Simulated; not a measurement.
# A basis-limit estimate, worked out

The pair of OH⁻ (SMILES [OH-], atoms 1–2) and C₃H₆ (SMILES C1CC1, atoms 3–11), both closed shells, in one local arrangement (a lower one may exist), relaxed at PBE0-D4/def2-TZVPD:

O1  (0.632, -0.668, -2.504)
H2  (-0.025, -0.562, -3.199)
C3  (0.356, -0.459, 1.093)
C4  (0.378, 0.668, 0.107)
C5  (-0.922, 0.230, 0.710)
H6  (0.535, -1.448, 0.689)
H7  (0.732, -0.296, 2.100)
H8  (0.532, 0.364, -0.950)
H9  (0.787, 1.617, 0.444)
H10  (-1.402, 0.854, 1.459)
H11  (-1.602, -0.300, 0.052)
(Å)

Both fragments are computed in the basis of the whole pair.

Basis: def2-TZVPPD and def2-QZVPPD; cores frozen in the correlated methods.

Energies in eV:

| quantity | pair | first fragment | second fragment |
| --- | --- | --- | --- |
| Hartree–Fock, triple zeta (X = 3) | -5238.97083 | -2052.15656 | -3186.51695 |
| Hartree–Fock, quadruple zeta (X = 4) | -5239.19196 | -2052.23082 | -3186.66222 |
| MP2 correlation, X = 3 | -21.96116 | -7.75724 | -14.09421 |
| MP2 correlation, X = 4 | -23.33470 | -8.29139 | -14.91891 |
| CCSD(T) correlation, X = 3 | -23.60840 | -7.95789 | -15.53020 |

(1) Work out the interaction energy at the basis limit: extrapolate Hartree–Fock as E(X) = E∞ + A exp(−7.88 √X) and the MP2 correlation as E(X) = E∞ + B X^−2.97 (the exponents that Neese and Valeev fitted for def2-TZVPP and QZVPP, reused here for the diffuse sets), then add CCSD(T) − MP2 in triple zeta.

The T1 diagnostic stays at or below 0.026.

Results:

(1) Each step is linear, so take the differences first (pair − first fragment − second fragment): Hartree–Fock -0.29732 (X = 3) and -0.29892 (X = 4); MP2 correlation -0.10971 and -0.12440; CCSD(T) correlation -0.12031.
Two points give E∞ = E(4) + w [E(4) − E(3)], with w = 1/(exp(7.88 (2 − √3)) − 1) = 0.1377 for Hartree–Fock and w = 1/((4/3)^2.97 − 1) = 0.7407 for the correlation.
Hartree–Fock: -0.29892 + 0.1377 × (-0.00160) = -0.2991 eV.
MP2 correlation: -0.12440 + 0.7407 × (-0.01469) = -0.1353 eV.
CCSD(T) − MP2: -0.12031 − (-0.10971) = -0.0106 eV.
Sum: -0.2991 + (-0.1353) + (-0.0106) = -0.4450 eV, or -10.26 kcal/mol. Plain CCSD(T) in triple zeta gives -0.4176 eV, so the larger basis shifts the result by -0.0274 eV.

For scale, one of the runs: CCSD(T)/def2-TZVPPD, 270 basis functions, launched by `dft run in.yaml --threads 4 --pin off --events-out ev --progress --plain --max-ram 9574MiB`. Hardware: 4 CPU threads of an Arm Neoverse V2, shared host. Wall time 2.6 min; peak host memory 7.3 GiB.
